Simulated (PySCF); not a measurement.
Bonds (- single, = double, # triple, : aromatic): C1-C2 1.487 Å, C2=C3 1.340 Å, C3-C4 1.474 Å, C4=O5 1.206 Å, C4-O6 1.345 Å. C1 carries H7, H8, H9; C2 carries H10; C3 carries H11; O6 carries H12. Stereochemistry as in C/C=C/C(=O)O.

[PySCF 2.14.0 with density-fitted response routines: PBE0-D3(BJ)/def2-SVP geometry; PBE0/pcSseg-1 with gauge-including orbitals; isolated molecule; averaged over atoms made equivalent by symmetry, fast rotation or ring inversion; no relativistic terms; a single conformation]

δ = σ(ref) − σ, references computed at the same level: ¹³C (σref 184.41) and ¹H (σref 31.27) vs TMS; ¹⁷O (σref 334.56) vs H2O.

```json
{"atoms": "H10", "nucleus": "¹H", "count": "1", "δ (ppm)": "7.14"}
{"atoms": "C3", "nucleus": "¹³C", "count": "1", "δ (ppm)": "129.1"}
{"atoms": "H7/H8/H9", "nucleus": "¹H", "count": "3", "δ (ppm)": "2.01"}
{"atoms": "C1", "nucleus": "¹³C", "count": "1", "δ (ppm)": "21.5"}
{"atoms": "H12", "nucleus": "¹H", "count": "1", "δ (ppm)": "5.33"}
{"atoms": "O6", "nucleus": "¹⁷O", "count": "1", "δ (ppm)": "?"}
{"atoms": "H11", "nucleus": "¹H", "count": "1", "δ (ppm)": "?"}
{"atoms": "O5", "nucleus": "¹⁷O", "count": "1", "δ (ppm)": "?"}
{"atoms": "C4", "nucleus": "¹³C", "count": "1", "δ (ppm)": "167.3"}
{"atoms": "C2", "nucleus": "¹³C", "count": "1", "δ (ppm)": "155.4"}
```

**Question.** Complete the table.

**Answer.** 
- H11: 5.75 ppm, hydrogen on an α carbon of a C=C–C=O unit; olefinic region
- O5: 435.2 ppm, carbonyl oxygen
- O6: 197.9 ppm, acid hydroxyl oxygen

OH and NH positions are those of a molecule without intermolecular hydrogen bonds; in solution they move with solvent, concentration and temperature, and exchange usually removes their couplings. Shifts are as computed. Against solution values, carbons near 30 ppm lie about +2 ppm off and those near 130 ppm about +5 ppm. Of 1211 compounds with measured shifts, 218 miss one by over three times the rms of a fit or turn the order of signals round; such compounds aren't used in these exercises. In solution the two oxygens of a carboxylic acid exchange roles by proton transfer and give one 17O line. Hydrogen bonding in solution shields acid and N–H amide carbonyl oxygens by tens of ppm. Hydrogen bonding in solution deshields acid and N–H amide carbonyl carbons by as much as 10 ppm beyond these values. Unscaled 17O shifts of doubly bonded oxygen tend to come out too high, by tens of ppm or more. Experimental scales use liquid or dissolved standards, which lie at an offset from isolated H2O (liquid H2O: subtract about 36 ppm).

Run time: the PBE0/pcSseg-1 NMR shielding run behind this (12 atoms in its input) took 9.5 s on one thread (processor not recorded).
